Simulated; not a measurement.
Results of LDA (PAW) for rock-salt MgSe.

Run with plane-wave cutoff 520 eV, 12×12×12 k mesh, scalar-relativistic PAW data made under PBE.

Computed at the level's own relaxed cell.

Question: Predict the Poisson ratio, polycrystal shear modulus (Hill average), elastic constant C12, elastic constant C11 and elastic constant C44.

Answer: 
Poisson ratio: 0.221
polycrystal shear modulus (Hill average): 47.3 GPa
elastic constant C12: 35.9 GPa
elastic constant C11: 136 GPa
elastic constant C44: 45.7 GPa

Elastic constants are with the ions relaxed.

Static lattice: no zero-point or thermal effects.

Computing time: roughly 60 core-seconds.

The program is a quantum-chemistry and plane-wave code.
